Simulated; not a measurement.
**Nudged elastic band run: CH$_{3}$AlN, charge -1**

Input:

```yaml
crystal:
  periodic: [false, false, false]
  atoms:
    - { symbol: C, position_ang: [-0.11845, -0.410169, -1.008844] }
    - { symbol: "N", position_ang: [0.027211, -0.13442, 0.199873] }
    - { symbol: Al, position_ang: [0.255417, -0.02819, 2.005107] }
    - { symbol: H, position_ang: [-1.109089, -0.566846, -1.485424] }
    - { symbol: H, position_ang: [0.729547, -0.522164, -1.716857] }
    - { symbol: H, position_ang: [0.215356, 1.661789, 2.006146] }
total_charge: -1
basis:
  gaussian: { orbitals: def2-TZVP }
hamiltonian:
  xc: pbe0
neb:
  order_check: false
  images: 5
  f_tol: 0.03
  max_iterations: 60
  final_atoms:
    - { symbol: C, position_ang: [-0.0529515, -0.33852491, -0.4804191] }
    - { symbol: "N", position_ang: [0.07410616, 0.52702292, 0.68391451] }
    - { symbol: Al, position_ang: [0.20685982, -1.11207378, 1.42059997] }
    - { symbol: H, position_ang: [0.75969128, -0.28278657, -1.22307088] }
    - { symbol: H, position_ang: [-1.02687467, -0.3252816, -0.99649578] }
    - { symbol: H, position_ang: [0.03916091, 1.53164394, 0.59547229] }
  initial_path:
    images:
      - { positions_ang: [[-0.11845, -0.410169, -1.008844], [0.027211, -0.13442, 0.199873], [0.255417, -0.02819, 2.005107], [-1.109089, -0.566846, -1.485424], [0.729547, -0.522164, -1.716857], [0.215356, 1.661789, 2.006146]] }
      - { positions_ang: [[-0.11098541, -0.28732014, -0.92701729], [0.05646331, -0.27110041, 0.40111654], [0.19090563, 0.36779461, 1.57652742], [-1.08311236, -0.54094221, -1.37275642], [0.73124581, -0.49659517, -1.60159183], [0.21547502, 1.22816332, 1.92372258]] }
      - { positions_ang: [[-0.10352082, -0.16447128, -0.84519058], [0.08571561, -0.40778082, 0.60236008], [0.12639426, 0.76377923, 1.14794784], [-1.05713572, -0.51503843, -1.26008885], [0.73294463, -0.47102634, -1.48632665], [0.21559404, 0.79453764, 1.84129916]] }
      - { positions_ang: [[-0.09605624, -0.04162242, -0.76336387], [0.11496792, -0.54446123, 0.80360362], [0.06188289, 1.15976384, 0.71936826], [-1.03115908, -0.48913464, -1.14742127], [0.73464344, -0.4454575, -1.37106148], [0.21571306, 0.36091196, 1.75887574]] }
      - { positions_ang: [[-0.08168799, -0.14058991, -0.66904895], [0.10134733, -0.18729985, 0.76370725], [0.11020853, 0.40248463, 0.95311216], [-0.43420896, -0.42035195, -1.17263781], [0.14747074, -0.40539887, -1.24620625], [0.15686234, 0.75115595, 1.37107459]] }
      - { positions_ang: [[-0.06731974, -0.23955741, -0.57473402], [0.08772675, 0.16986154, 0.72381088], [0.15853418, -0.35479457, 1.18685607], [0.16274116, -0.35156926, -1.19785435], [-0.43970197, -0.36534023, -1.12135101], [0.09801163, 1.14139995, 0.98327344]] }
      - { positions_ang: [[-0.0529515, -0.33852491, -0.4804191], [0.07410616, 0.52702292, 0.68391451], [0.20685982, -1.11207378, 1.42059997], [0.75969128, -0.28278657, -1.22307088], [-1.02687467, -0.3252816, -0.99649578], [0.03916091, 1.53164394, 0.59547229]] }
```

Launched with:

```bash
$ dft run input.yaml --threads 2 --pin off --max-ram 3072MiB --backend cpu --events-out ev --progress --plain --runs-dir out
```

Output, in part (warnings, iteration lines):

```
NEB end point (image 0): max|allowed force component| = 1.270e-2 eV/Å (the criterion of neb.relax_end_points is 1.000e-2)
NEB end point (image 6): max|allowed force component| = 5.778e-3 eV/Å (the criterion of neb.relax_end_points is 1.000e-2)
NEB iter   1: max|band force component| = 5.263e2 eV/Å  barrier→ = 214.0288 eV  barrier← = 214.0011 eV  Δτ_max = 0.2000 Å  (564 SCF iters)
NEB iter   2: max|band force component| = 3.328e2 eV/Å  barrier→ = 180.2786 eV  barrier← = 180.2509 eV  Δτ_max = 0.1918 Å  (320 SCF iters)
NEB iter   3: max|band force component| = 2.248e2 eV/Å  barrier→ = 116.0589 eV  barrier← = 116.0312 eV  Δτ_max = 0.1932 Å  (234 SCF iters)
NEB iter   4: max|band force component| = 1.613e2 eV/Å  barrier→ = 73.0119 eV  barrier← = 72.9842 eV  Δτ_max = 0.1737 Å  (197 SCF iters)
NEB iter   5: max|band force component| = 9.388e1 eV/Å  barrier→ = 42.3387 eV  barrier← = 42.3110 eV  Δτ_max = 0.1907 Å  (207 SCF iters)
NEB iter   6: max|band force component| = 5.026e1 eV/Å  barrier→ = 21.0992 eV  barrier← = 21.0715 eV  Δτ_max = 0.1885 Å  (226 SCF iters)
NEB iter   7: max|band force component| = 2.035e1 eV/Å  barrier→ = 10.6840 eV  barrier← = 10.6563 eV  Δτ_max = 0.1912 Å  (200 SCF iters)
NEB iter   8: max|band force component| = 1.374e1 eV/Å  barrier→ = 5.4030 eV  barrier← = 5.3753 eV  Δτ_max = 0.0970 Å  (185 SCF iters)
NEB iter   9: max|band force component| = 9.015e0 eV/Å  barrier→ = 2.6525 eV  barrier← = 2.6248 eV  Δτ_max = 0.1026 Å  (173 SCF iters)
NEB iter  10: max|band force component| = 4.044e0 eV/Å  barrier→ = 2.2460 eV  barrier← = 2.2183 eV  Δτ_max = 0.2000 Å  (171 SCF iters)
NEB iter  11: max|band force component| = 3.522e0 eV/Å  barrier→ = 2.0768 eV  barrier← = 2.0491 eV  Δτ_max = 0.2000 Å  (190 SCF iters)
NEB iter  12: max|band force component| = 1.496e0 eV/Å  barrier→ = 1.8752 eV  barrier← = 1.8475 eV  Δτ_max = 0.2000 Å  (184 SCF iters)
NEB iter  13: max|band force component| = 1.588e0 eV/Å  barrier→ = 1.7766 eV  barrier← = 1.7489 eV  Δτ_max = 0.1995 Å  (173 SCF iters)
NEB iter  14: max|band force component| = 1.607e0 eV/Å  barrier→ = 1.8605 eV  barrier← = 1.8328 eV  Δτ_max = 0.2000 Å  (179 SCF iters)
NEB iter  15: max|band force component| = 2.731e0 eV/Å  barrier→ = 1.7869 eV  barrier← = 1.7593 eV  Δτ_max = 0.1005 Å  (175 SCF iters)
NEB iter  16: max|band force component| = 1.147e0 eV/Å  barrier→ = 1.7527 eV  barrier← = 1.7250 eV  Δτ_max = 0.1500 Å  (157 SCF iters)
NEB iter  17: max|band force component| = 1.114e0 eV/Å  barrier→ = 1.8034 eV  barrier← = 1.7758 eV  Δτ_max = 0.2000 Å  (172 SCF iters)
NEB iter  18: max|band force component| = 3.515e0 eV/Å  barrier→ = 1.7716 eV  barrier← = 1.7439 eV  Δτ_max = 0.0957 Å  (176 SCF iters)
NEB iter  19: max|band force component| = 9.753e-1 eV/Å  barrier→ = 1.7876 eV  barrier← = 1.7599 eV  Δτ_max = 0.1946 Å  (166 SCF iters)
NEB iter  20: max|band force component| = 1.592e0 eV/Å  barrier→ = 1.8657 eV  barrier← = 1.8380 eV  Δτ_max = 0.0981 Å  (170 SCF iters)
NEB iter  21: max|band force component| = 8.203e-1 eV/Å  barrier→ = 1.8312 eV  barrier← = 1.8035 eV  Δτ_max = 0.1981 Å  (162 SCF iters)
NEB iter  22: max|band force component| = 8.489e-1 eV/Å  barrier→ = 1.7568 eV  barrier← = 1.7291 eV  Δτ_max = 0.1914 Å  (175 SCF iters)
NEB iter  23: max|band force component| = 5.787e-1 eV/Å  barrier→ = 1.7747 eV  barrier← = 1.7471 eV  Δτ_max = 0.1939 Å  (171 SCF iters)
NEB iter  24: max|band force component| = 1.864e0 eV/Å  barrier→ = 1.9309 eV  barrier← = 1.9032 eV  Δτ_max = 0.0980 Å  (168 SCF iters)
NEB iter  25: max|band force component| = 9.568e-1 eV/Å  barrier→ = 1.8478 eV  barrier← = 1.8201 eV  Δτ_max = 0.0960 Å  (158 SCF iters)
NEB iter  26: max|band force component| = 3.286e-1 eV/Å  barrier→ = 1.7967 eV  barrier← = 1.7690 eV  CI = image 5  Δτ_max = 0.1923 Å  (161 SCF iters)
NEB iter  27: max|band force component| = 9.748e-1 eV/Å  barrier→ = 1.7828 eV  barrier← = 1.7551 eV  CI = image 5  Δτ_max = 0.0991 Å  (170 SCF iters)
NEB iter  28: max|band force component| = 6.724e-1 eV/Å  barrier→ = 1.7797 eV  barrier← = 1.7520 eV  CI = image 5  Δτ_max = 0.0961 Å  (162 SCF iters)
NEB iter  29: max|band force component| = 7.619e-1 eV/Å  barrier→ = 1.7779 eV  barrier← = 1.7502 eV  CI = image 5  Δτ_max = 0.0491 Å  (162 SCF iters)
NEB iter  30: max|band force component| = 7.699e-1 eV/Å  barrier→ = 1.7768 eV  barrier← = 1.7491 eV  CI = image 5  Δτ_max = 0.0984 Å  (163 SCF iters)
NEB iter  31: max|band force component| = 8.597e-1 eV/Å  barrier→ = 1.7762 eV  barrier← = 1.7485 eV  CI = image 5  Δτ_max = 0.0483 Å  (163 SCF iters)
NEB iter  32: max|band force component| = 1.010e0 eV/Å  barrier→ = 1.7761 eV  barrier← = 1.7484 eV  CI = image 5  Δτ_max = 0.0485 Å  (165 SCF iters)
NEB iter  33: max|band force component| = 1.223e0 eV/Å  barrier→ = 1.7761 eV  barrier← = 1.7484 eV  CI = image 5  Δτ_max = 0.0946 Å  (164 SCF iters)
NEB iter  34: max|band force component| = 1.480e0 eV/Å  barrier→ = 1.7761 eV  barrier← = 1.7484 eV  CI = image 5  Δτ_max = 0.2000 Å  (167 SCF iters)
NEB iter  35: max|band force component| = 2.909e0 eV/Å  barrier→ = 1.7761 eV  barrier← = 1.7484 eV  CI = image 5  Δτ_max = 0.0987 Å  (175 SCF iters)
NEB iter  36: max|band force component| = 2.439e0 eV/Å  barrier→ = 1.7761 eV  barrier← = 1.7484 eV  CI = image 5  Δτ_max = 0.1910 Å  (161 SCF iters)
NEB iter  37: max|band force component| = 1.610e0 eV/Å  barrier→ = 1.7761 eV  barrier← = 1.7484 eV  CI = image 5  Δτ_max = 0.1989 Å  (174 SCF iters)
NEB iter  38: max|band force component| = 3.224e0 eV/Å  barrier→ = 1.7761 eV  barrier← = 1.7484 eV  CI = image 5  Δτ_max = 0.1025 Å  (177 SCF iters)
NEB iter  39: max|band force component| = 1.901e0 eV/Å  barrier→ = 1.7761 eV  barrier← = 1.7484 eV  CI = image 5  Δτ_max = 0.1903 Å  (162 SCF iters)
NEB iter  40: max|band force component| = 1.796e0 eV/Å  barrier→ = 1.7761 eV  barrier← = 1.7484 eV  CI = image 5  Δτ_max = 0.1949 Å  (173 SCF iters)
NEB iter  41: max|band force component| = 1.388e0 eV/Å  barrier→ = 1.7761 eV  barrier← = 1.7484 eV  CI = image 5  Δτ_max = 0.2000 Å  (178 SCF iters)
NEB iter  42: max|band force component| = 2.891e0 eV/Å  barrier→ = 1.7761 eV  barrier← = 1.7484 eV  CI = image 5  Δτ_max = 0.0995 Å  (179 SCF iters)
NEB iter  43: max|band force component| = 1.289e0 eV/Å  barrier→ = 1.7761 eV  barrier← = 1.7484 eV  CI = image 5  Δτ_max = 0.2000 Å  (168 SCF iters)
NEB iter  44: max|band force component| = 1.623e0 eV/Å  barrier→ = 1.7761 eV  barrier← = 1.7484 eV  CI = image 5  Δτ_max = 0.0998 Å  (172 SCF iters)
NEB iter  45: max|band force component| = 8.878e-1 eV/Å  barrier→ = 1.7761 eV  barrier← = 1.7484 eV  CI = image 5  Δτ_max = 0.2000 Å  (165 SCF iters)
NEB iter  46: max|band force component| = 1.525e0 eV/Å  barrier→ = 1.7761 eV  barrier← = 1.7484 eV  CI = image 5  Δτ_max = 0.0998 Å  (183 SCF iters)
NEB iter  47: max|band force component| = 2.075e0 eV/Å  barrier→ = 1.7761 eV  barrier← = 1.7484 eV  CI = image 5  Δτ_max = 0.0501 Å  (161 SCF iters)
NEB iter  48: max|band force component| = 1.011e0 eV/Å  barrier→ = 1.7761 eV  barrier← = 1.7484 eV  CI = image 5  Δτ_max = 0.1020 Å  (163 SCF iters)
NEB iter  49: max|band force component| = 1.053e0 eV/Å  barrier→ = 1.7761 eV  barrier← = 1.7484 eV  CI = image 5  Δτ_max = 0.0986 Å  (161 SCF iters)
NEB iter  50: max|band force component| = 1.674e0 eV/Å  barrier→ = 1.7761 eV  barrier← = 1.7484 eV  CI = image 5  Δτ_max = 0.2000 Å  (165 SCF iters)
NEB iter  51: max|band force component| = 2.302e0 eV/Å  barrier→ = 1.7761 eV  barrier← = 1.7484 eV  CI = image 5  Δτ_max = 0.2000 Å  (179 SCF iters)
NEB iter  52: max|band force component| = 2.700e0 eV/Å  barrier→ = 2.4100 eV  barrier← = 2.3823 eV  CI = image 3  Δτ_max = 0.1963 Å  (184 SCF iters)
NEB iter  53: max|band force component| = 2.191e0 eV/Å  barrier→ = 2.1078 eV  barrier← = 2.0801 eV  CI = image 3  Δτ_max = 0.1010 Å  (179 SCF iters)
NEB iter  54: max|band force component| = 2.387e0 eV/Å  barrier→ = 1.9136 eV  barrier← = 1.8859 eV  CI = image 2  Δτ_max = 0.2000 Å  (160 SCF iters)
NEB iter  55: max|band force component| = 1.558e0 eV/Å  barrier→ = 1.9001 eV  barrier← = 1.8724 eV  CI = image 3  Δτ_max = 0.2000 Å  (179 SCF iters)
NEB iter  56: max|band force component| = 2.301e0 eV/Å  barrier→ = 2.5061 eV  barrier← = 2.4784 eV  CI = image 3  Δτ_max = 0.1030 Å  (198 SCF iters)
NEB iter  57: max|band force component| = 1.974e0 eV/Å  barrier→ = 2.5250 eV  barrier← = 2.4973 eV  CI = image 3  Δτ_max = 0.1000 Å  (193 SCF iters)
NEB iter  58: max|band force component| = 1.924e0 eV/Å  barrier→ = 2.5161 eV  barrier← = 2.4884 eV  CI = image 3  Δτ_max = 0.1003 Å  (188 SCF iters)
NEB iter  59: max|band force component| = 2.558e0 eV/Å  barrier→ = 2.3600 eV  barrier← = 2.3323 eV  CI = image 3  Δτ_max = 0.1018 Å  (178 SCF iters)
NEB iter  60: max|band force component| = 1.610e0 eV/Å  barrier→ = 2.0694 eV  barrier← = 2.0417 eV  CI = image 3  Δτ_max = 0.1994 Å  (165 SCF iters)
Error: NEB band did not converge after 60 iterations: max|band force component| = 1.61e0 eV/Å (threshold 3.0e-2); raise `neb.max_iterations` in a new run, which can start from the last band evaluated (`neb.initial_path`, with `crystal.atoms` and `neb.final_atoms` set to its first and last images), …
```

It did not converge within its limit. The band didn't meet its force threshold, so its energies are provisional: the largest band force was still 1.61 eV/Å, and over the last iterations the top moved between 2.07 and 2.52 eV. Neighbouring images lie up to 2.9 Å apart, so the band is torn or far too coarse. The orbitals stay closed-shell, which can raise the energy where a bond breaks towards radicals; this wasn't checked here. Limits of this set-up: an anion without diffuse functions, the dipole of an ion depends on the origin.

Final band (atoms are numbered from 1 in the order of the input):

| image | path coordinate (Å) | energy (kcal/mol) | Al3–H6 (Å) | C1–Al3 (Å) | N2–H6 (Å) |
| --- | --- | --- | --- | --- | --- |
| 0 | 0.00 | 0.0 | 1.69 | 3.06 | 2.55 |
| 1 | 2.20 | 0.8 | 1.69 | 3.04 | 2.66 |
| 2 | 4.39 | 23.1 | 2.54 | 2.55 | 1.01 |
| 3 | 6.66 | 47.7 | 3.55 | 1.97 | 1.03 |
| 4 | 9.41 | 13.0 | 1.74 | 2.47 | 2.60 |
| 5 | 12.17 | 12.1 | 1.79 | 2.67 | 2.55 |
| 6 | 15.04 | 0.6 | 2.77 | 2.07 | 1.01 |

The run took 11 min on 2 threads of Intel(R) Xeon(R) Platinum 8375C CPU @ 2.90GHz (Ice Lake), with other jobs on the host, peak memory 0.28 GiB.
